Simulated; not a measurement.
C6H7N can be A, `C=C1CC(C#N)C1`, or B, `Cc1cccnc1`.

Calculated with an electronic-structure code (gas phase, PBE0-D4/def2-TZVP geometries, no zero-point term in ΔE). CCSD(T)/CBS is the MP2 limit (def2-TZVPP, def2-QZVPP) plus CCSD(T) − MP2 in def2-TZVPP, frozen cores. DFT in def2-TZVPP.

Question: Which is lower in electronic energy at CCSD(T)/CBS, and by how much? (Best estimate.)

Answer: the program gave: B, by 154.0 kJ/mol.

Question: Give E(B) − E(A) in kJ/mol with ωB97M-V, CCSD(T)/def2-TZVPP, r2SCAN-D4, HF/def2-TZVPP, B2PLYP, PBE0-D4, MP2/def2-TZVPP. (An estimate is asked.)

Answer: the program gave: ωB97M-V -155.7, CCSD(T)/def2-TZVPP -147.0, r2SCAN-D4 -183.1, HF/def2-TZVPP -143.1, B2PLYP -164.4, PBE0-D4 -177.8, MP2/def2-TZVPP -163.5. None reverses the order clearly.

Question: Does the order hold for the free energy at 298.15 K (harmonic terms from PBE0-D4)? (An estimate is asked.)

Answer: The calculation gave: Yes: G(B) − G(A) = -146.4 kJ/mol. Modes under 60 cm⁻¹, often nearly free rotors, make the harmonic entropy too high.

Largest T1 diagnostic: 0.012.

At CCSD(T), def2-SVP lies +4.5 kJ/mol from the extrapolated value and def2-TZVPP +7.0 kJ/mol. The D4 term adds −6.0 kJ/mol with B3LYP and −2.9 kJ/mol with PBE0; it sums over pairs of atoms, weighted by their polarisabilities, and B3LYP, whose exchange is more repulsive, gets the larger term.

B3LYP here is the variant with VWN-RPA as its local correlation; programs differ in this.

Wall-clock times of runs on species here (14 atoms): CCSD(T)/def2-SVP single point (2 runs), 1.6 to 15 s each; r2SCAN-D4/def2-TZVPP single point (2 runs), 2 to 19 s each; wB97M-V/def2-TZVPP single point (2 runs), 3.2 to 24 s each; PBE0-D4/def2-TZVP vibrational analysis (2 runs), 2.1 to 2.9 min each. They ran on one NVIDIA H100 GPU, with 2 threads of AMD EPYC 7R13. The hosts and some GPUs were shared with other jobs. The program was a development build.
